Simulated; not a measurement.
# TO phonon frequency at X of zinc-blende HgS (metastable phase) at several levels of theory

No measured value is used here.

```json
[
 {"level (code)": "LDA", "value (cm⁻¹)": "269", "cell (Å³/atom)": "24.54"},
 {"level (code)": "PBE", "value (cm⁻¹)": "237", "cell (Å³/atom)": "26.88"},
 {"level (code)": "PBEsol", "value (cm⁻¹)": "257", "cell (Å³/atom)": "25.36"}
]
```

Density-functional levels without +SOC have no spin–orbit coupling. LDA, PBE, PBEsol: the solid has no gap at this level, which affects its response. Each level is taken at its own relaxed cell. The program's density-functional and Hartree–Fock values are scalar-relativistic unless marked +SOC, with PAW data made under PBE.

The program is a first-principles code.
